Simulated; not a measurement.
## H5OPSi, SMILES OP[SiH3]: the energy of protonation at one site

Computed with the program's Python interface.

`pa_h5opsi.py`:
```python
"""Adding a proton to H5OPSi."""

import dft as az
from ase import Atoms
import numpy as np


def main() -> None:
    atoms = Atoms(["O", "P", "Si", "H", "H", "H", "H", "H"], positions=[
        (-1.0514, 0.4096, -1.4935),
        (-0.3424, 1.1656, -0.2643),
        (0.4805, -0.6007, 0.8049),
        (-1.9844, 0.3451, -1.3234),
        (0.8581, 1.5323, -0.9442),
        (1.3914, -0.1024, 1.9121),
        (1.3189, -1.4388, -0.1228),
        (-0.5787, -1.3679, 1.3753),
    ])
    geometry = az.Crystal.molecule_from_ase(atoms)

    model = geometry.calculation().basis(gaussian="def2-SVP").correlation("mp2")
    symbols = [site.symbol for site in geometry.cartesian_sites]
    start = np.array([site.position_ang for site in geometry.cartesian_sites], dtype=float)
    summary = model.relax(force_tolerance=0.01).run().report
    end = np.array(summary["positions_ang"])

    # put the proton on the side away from the neighbours, slightly off axis
    away = sum((end[1] - end[j]) / np.linalg.norm(end[1] - end[j]) for j in [0, 2, 4]) + np.array([0.15, 0.1, -0.2])
    proton = end[1] + 1.4 * away / np.linalg.norm(away)
    acid = az.Crystal.molecule()
    for symbol, place in zip(symbols, end):
        acid = acid.atom(symbol, place.tolist())
    acid = acid.atom("H", proton.tolist())
    protonated = acid.calculation()
    protonated = protonated.basis(gaussian="def2-SVP")
    protonated = protonated.correlation("mp2")
    protonated = protonated.charge(1).relax(force_tolerance=0.01, max_steps=80)
    after = protonated.run().report
    xyz = np.array(after["positions_ang"])
    reach = np.linalg.norm(xyz[:-1] - xyz[-1], axis=1)
    print(f"base {summary['free_energy_ev']:.5f} eV, protonated {after['free_energy_ev']:.5f} eV")
    print(f"the proton ends {reach.min():.3f} A from {symbols[reach.argmin()]}{reach.argmin()}")
    print(f"electronic proton affinity {(summary['free_energy_ev'] - after['free_energy_ev']):.3f} eV")


if __name__ == "__main__":
    main()
```

```console
$ python pa_h5opsi.py
base -19254.43481 eV, protonated -19263.75206 eV
the proton ends 1.404 A from P1
electronic proton affinity 9.317 eV
```

Caveats:
- Total energies depend on the basis set; only differences at equal settings carry meaning.
- The proton is put on one chosen atom, which needn't be the most basic site, so the molecule's proton affinity can be higher; the ends are stationary points, not checked by frequencies, and zero-point and thermal terms count only where printed.
- The whole script took 29 s on 1 thread of Intel(R) Xeon(R) 6975P-C (Granite Rapids), on a shared host, peak memory 0.23 GiB.

(Lines on the test bed's own set-up are left out of the output.)
